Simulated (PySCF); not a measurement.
A molecule has these computed properties:

| Quantity | Result |
|---|---|
| mean static polarisability (r2SCAN/def2-TZVPD, PySCF; gas phase, geometry B3LYP-D3(BJ)/def2-SVP) | 41.9 bohr³ |
| dipole moment (r2SCAN/def2-TZVPD, PySCF; gas phase, geometry B3LYP-D3(BJ)/def2-SVP) | 0.09 D |
| orbital gap (r2SCAN/def2-TZVPD, PySCF; gas phase, geometry B3LYP-D3(BJ)/def2-SVP) | 8.68 eV |
| orbital gap (PBE/def2-TZVPD, PySCF; gas phase, geometry ωB97X-D3(BJ)/def2-SVP) | 7.55 eV |
| highest occupied level (PBE/def2-TZVPD, PySCF; gas phase, geometry ωB97X-D3(BJ)/def2-SVP) | -7.70 eV |
| mean static polarisability (PBE/def2-TZVPD, PySCF; gas phase, geometry B3LYP-D3(BJ)/def2-SVP) | 43.0 bohr³ |
| orbital gap (M06-2X/def2-TZVPD, PySCF; gas phase, geometry ωB97X-D3(BJ)/def2-SVP) | 11.06 eV |
| highest occupied level (PBE/def2-TZVPD, PySCF; gas phase, geometry B3LYP-D3(BJ)/def2-SVP) | -7.69 eV |
| mean static polarisability (M06-2X/def2-TZVPD, PySCF; gas phase, geometry ωB97X-D3(BJ)/def2-SVP) | 40.7 bohr³ |

Q: Identify it.
(A) CH5N (SMILES CN)
(B) CH6Ti (SMILES [CH3][TiH3])
(C) C3H8 (SMILES CCC)
(D) CH3F cation (SMILES of the neutral molecule CF, charge +1, multiplicity 2)

A: C, C3H8 (SMILES CCC). The others differ: CH6Ti (SMILES [CH3][TiH3]) has orbital gap 3.14 eV (PBE/def2-TZVPD, PySCF; gas phase, geometry B3LYP-D3(BJ)/def2-TZVP) and mean static polarisability 63.2 bohr³ (PBE/def2-TZVPD, PySCF; gas phase, geometry B3LYP-D3(BJ)/def2-TZVP); the CH3F cation (charge +1, multiplicity 2) has mean static polarisability 14.7 bohr³ (PBE/def2-TZVPD, PySCF; gas phase, geometry B3LYP-D3(BJ)/def2-TZVP) and mean static polarisability 14.5 bohr³ (r2SCAN/def2-TZVPD, PySCF; gas phase, geometry B3LYP-D3(BJ)/def2-TZVP); CH5N (SMILES CN) has dipole moment 1.27 D (r2SCAN/def2-TZVPD, PySCF; gas phase, geometry B3LYP-D3(BJ)/def2-TZVP) and mean static polarisability 26.0 bohr³ (r2SCAN/def2-TZVPD, PySCF; gas phase, geometry B3LYP-D3(BJ)/def2-TZVP).
